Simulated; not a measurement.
Input (B3LYP/def2-TZVPD):

Input:
```yaml
crystal:
  periodic: [false, false, false]
  atoms:
    - {symbol: N, position_ang: [0.01213582, 0.03594258, 1.43484202]}
    - {symbol: C, position_ang: [-0.01076327, 0.04402648, -1.35230364]}
    - {symbol: C, position_ang: [0.01775233, 1.27745360, 0.81209974]}
    - {symbol: C, position_ang: [-0.00350109, -1.09449745, 0.72498945]}
    - {symbol: C, position_ang: [-0.01557349, -1.16690233, -0.66385173]}
    - {symbol: C, position_ang: [0.00549068, 1.21962009, -0.61501389]}
    - {symbol: H, position_ang: [-0.01964327, 0.05668285, -2.44312951]}
    - {symbol: H, position_ang: [-0.00681822, -2.02556725, 1.30061357]}
    - {symbol: H, position_ang: [-0.02808054, -2.12467032, -1.17531637]}
    - {symbol: H, position_ang: [0.00916037, 2.16375436, -1.16158136]}
basis:
  gaussian:
    orbitals: def2-TZVPD
hamiltonian:
  xc: {name: B3LYP}
total_charge: -1
output: {forces: true}
```

Output:

```
WARN dft: RAYON_NUM_THREADS=4 ignored (pool sized by the plan → 4); use --threads N
Functional definition: B3LYP
integrals: 0.17 GiB planned
1253 factors; their error is unknown
mean field: 1.79 GiB planned
mean field evaluation 1: about -6735.7791 eV, gradient 4.5e1 eV
mean field evaluation 2: about -6701.1254 eV, gradient 9.6e1 eV
mean field evaluation 4: about -6740.5392 eV, gradient 1.1e1 eV
mean field evaluation 8: about -6740.9927 eV, gradient 2.1e-1 eV
mean field evaluation 16: about -6740.9764 eV, gradient 1.1e-2 eV
mean field -6740.97639006 eV, -247.7263131368 hartree, gradient 3.3e-5 eV, S^2 0.000000; 0 other end points of the search recorded, 0 dependent functions left out
the calculation of the forces begins
reference -6740.97667171 eV, -247.7263234871 hartree; 21, 21 occupied and 237, 237 virtual orbitals, 1253 factors
Total energy: -6740.97667171 eV, -247.7263234871 hartree
Atom 0 at     0.012136     0.035943     1.434842 Å, force     0.001329     0.171094    -0.018512 eV/Å
Atom 1 at    -0.010763     0.044026    -1.352304 Å, force    -0.000181    -0.021931     0.001105 eV/Å
Atom 2 at     0.017752     1.277454     0.812100 Å, force    -0.002360    -0.230661    -0.044037 eV/Å
Atom 3 at    -0.003501    -1.094497     0.724989 Å, force    -0.000342    -0.063617     0.025388 eV/Å
Atom 4 at    -0.015573    -1.166902    -0.663852 Å, force     0.000017     0.005464    -0.003666 eV/Å
Atom 5 at     0.005491     1.219620    -0.615014 Å, force     0.001200     0.127240     0.011975 eV/Å
Atom 6 at    -0.019643     0.056683    -2.443130 Å, force     0.000155     0.012748     0.005393 eV/Å
Atom 7 at    -0.006818    -2.025567     1.300614 Å, force     0.000131     0.015516    -0.000396 eV/Å
Atom 8 at    -0.028081    -2.124670    -1.175316 Å, force    -0.000016    -0.005689     0.004012 eV/Å
Atom 9 at     0.009160     2.163754    -1.161581 Å, force     0.000066    -0.010164     0.018739 eV/Å
Dipole moment:    -0.016332    -0.936721    -0.997691 e Å
```
